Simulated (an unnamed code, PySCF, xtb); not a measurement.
Dimer: CH4O (SMILES CO) (first 6 atoms) with CH5N (SMILES CN); geometry from B3LYP-D3(BJ)/def2-TZVP, rigid monomers moved along the line of their centres of mass till H6···N8 is 2.64 Å.
(charge 0, multiplicity 1):
```xyz
13

C      0.737     0.277     0.262
O      0.502    -0.914     0.981
H     -0.194     0.767    -0.055
H      1.303     0.021    -0.635
H      1.327     1.005     0.836
H      0.008    -0.687     1.796
C      0.394     0.106     5.028
N     -0.818    -0.173     4.250
H      0.901     0.971     4.601
H      1.073    -0.743     4.943
H      0.213     0.302     6.091
H     -1.459     0.611     4.283
H     -1.311    -0.976     4.622
```

Interaction energies are E(AB) − E(A) − E(B) at the monomers' geometry in the complex; basis-set methods are counterpoise corrected. Rows marked so take none.

Correlated levels freeze the cores. Rows in 6-31G*, STO-3G carry no dispersion term and start afresh at each structure (6-31G* with six Cartesian d functions).

Run with the unnamed code with Gaussian orbitals; PySCF for 6-31G* rows, STO-3G rows, the dispersion terms; xtb for the GFN methods. Each number belongs to the level named beside it.

| level | interaction energy (meV) |
|---|---|
| GFN1-xTB | -119.4 |
| HF/STO-3G (no counterpoise) | -116.1 |
| PBE/def2-TZVPPD | -190.1 |
| r2SCAN-D4/def2-TZVPPD | -201.7 |
| B3LYP-D4/def2-TZVPPD | -203.5 |
| PBE0/def2-TZVPPD | (withheld) |
| M06-2X/6-31G* (no counterpoise) | (withheld) |
| wB97X-V/def2-TZVPPD | -199.9 |
| MP2/aug-cc-pVDZ | -192.7 |

Q: What belongs in the gaps?

A: 
- PBE0/def2-TZVPPD, interaction energy (meV): -182.8
- M06-2X/6-31G* (no counterpoise), interaction energy (meV): -246.3
